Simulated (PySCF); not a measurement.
All of these have the formula C4H7Cl. Theory: PySCF, TDDFT CAM-B3LYP/def2-SVPD, vertical, gas phase, core orbitals frozen in the response. Geometries: PBE0-D3(BJ)/def2-SVP; one conformer of each isolated species. Triplets are in the Tamm–Dancoff approximation. 'Strongest' means the level of largest summed f among the lowest 10 singlets; it needn't be the same kind of state in each.

**Question.** Rank by computed lowest singlet excitation energy, highest first.
A. `[C@@H]1(Cl)C[C@H]1C`
B. `C/C(=C/C)Cl`
C. `C=C(Cl)CC`
D. `CC(C)=CCl`

**Answer.** A (6.89 eV), C (6.66 eV), D (6.52 eV), B (6.34 eV).

```tsv
SMILES	S1 (eV)	LUMO (eV)	f (S1)	T1 (eV)	f (strongest)	S1 mainly
C[C@@H]1C[C@H]1Cl	6.89	1.38	0.001	6.27	0.04	H→L+1 (51%)
C=C(Cl)CC	6.66	0.88	0.048	4.13	0.25	H→L+2 (34%)
CC(C)=CCl	6.52	1.24	0.001	4.08	0.41	H→L (42%)
C/C=C(/C)Cl	6.34	1.25	0.000	4.14	0.41	H→L (72%)
```

H and L stand for HOMO and LUMO.

- `C[C@@H]1C[C@H]1Cl`: Löwdin shares by element: HOMO chlorine 48%, carbon 42% or more; LUMO carbon 31% or more, chlorine 15%, hydrogen 8% or more (atoms not listed hold the other 45%).
- `C=C(Cl)CC`: Löwdin shares by element: HOMO carbon 60% or more, chlorine 27%; LUMO carbon 62% or more, chlorine 11% (atoms not listed hold the other 28%).
- `CC(C)=CCl`: Löwdin shares by element: HOMO carbon 60% or more, chlorine 27%; LUMO (one of a set within 0.03 eV) carbon 56% (atoms not listed hold the other 44%).
- `C/C=C(/C)Cl`: Löwdin shares by element: HOMO carbon 64% or more, chlorine 22%; LUMO carbon 39% or more, chlorine 20% (atoms not listed hold the other 41%).

Run times: 4 timed runs behind this (TDDFT CAM-B3LYP/def2-SVPD; inputs of 12 atoms) took 29 to 51 s of wall time each, on one thread of Intel Xeon Platinum 8375C (where recorded). Some hosts were shared, so the times are rough.
